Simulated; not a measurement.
Input file for the program: U-CCSD(T)/def2-TZVPP on Na2, a point of a bond scan (R = 4.125 Å).

Input:
```yaml
crystal:
  periodic: [false, false, false]
  atoms:
    - {symbol: Na, position_ang: [-0.00000000, -0.00000000, -1.52777963]}
    - {symbol: Na, position_ang: [0.00000000, 0.00000000, 2.59722537]}
basis:
  gaussian:
    orbitals: def2-TZVPP
correlation: {method: ccsd_t, electrons: outside_noble_gas}
scf: {omitted_lower_state_checks: [cluster_reference]}
magnetization: {spin_polarized: true, initial_magnetization: 0}
```

Problem. Predict the final total energy.

Solution. -323.7206 hartree (reference determinant -323.7061, T1 diagnostic 0.267). Its determinant has ⟨S²⟩ = 0.79, a mixture of spin states.
